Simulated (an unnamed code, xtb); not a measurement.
# Ranking isomers of C3H4F2O

9 gas-phase structures of C3H4F2O, from a drawn sample of its isomers (lower ones may exist). Each was relaxed with GFN2-xTB; where two conformers were screened, the lower at r2SCAN-D4/def2-SVP is listed:

A. `O=C[C@H](F)CF`, a singlet
B. `FC1(F)COC1`, a singlet
C. `C[C@H](F)C(=O)F`, a singlet
D. `CC(=O)C(F)F`, a singlet
E. `O=C(F)CCF`, a singlet
F. `FC(F)[C@@H]1CO1`, a singlet
G. `F/C=C/OCF`, a singlet
H. `O=CCC(F)F`, a singlet
I. `FC[C@@H]1O[C@@H]1F`, a singlet

Question: Make a reasoned guess at their ranking by r2SCAN-D4/def2-SVP single-point energy.

Answer: Calculated order at r2SCAN-D4/def2-SVP: E (0.000), C (0.001), D (0.451), H (0.578), A (1.159), B (1.422), F (1.607), I (1.712), G (1.720) eV. Less than 1 kcal/mol parts E and C; I and G, so the order within those pairs means little.

Energies above the lowest of each column, in eV; the last columns are at PBE0-D3(BJ)/def2-SVP geometries and were run for some of them only (a dash: not run or not comparable):

```tsv
structure	GFN2-xTB	HF/STO-3G	r2SCAN-D4/def2-SVP	PBE0-D3(BJ)/def2-SVP	CCSD(T)/def2-SVP + ΔMP2/def2-TZVPP
E	0.000	0.104	0.000	0.000	0.000
C	0.150	0.130	0.001	0.031	0.039
D	0.466	0.346	0.451	0.457	0.435
H	0.583	0.490	0.578	0.534	–
A	0.885	0.909	1.159	–	–
B	0.666	0.000	1.422	–	–
F	0.775	0.904	1.607	–	–
I	0.759	1.011	1.712	–	–
G	0.893	1.255	1.720	–	–
```

CCSD(T)/def2-SVP + ΔMP2/def2-TZVPP puts E lowest of those it was run on, with C within 1 kcal/mol; HF/STO-3G picks B. Some further structures that were screened fall inside this span and aren't listed. Flexible structures stand in one conformer each, not always the lowest. Frequencies (PBE0-D3(BJ)/def2-SVP) were run for C, D, E alone. ΔMP2 is the change of the MP2 energy from the smaller to the larger basis.

Over these structures GFN2-xTB departs from r2SCAN-D4/def2-SVP by 0.405 eV on average once a common shift is removed. The r2SCAN-D4/def2-SVP energy: about 1.5 s on a shared host (unnamed code).

Hardware for the timed runs behind this: 2 threads of Intel Xeon at 2.7 GHz. The machines were shared, and the unnamed code was a development build.
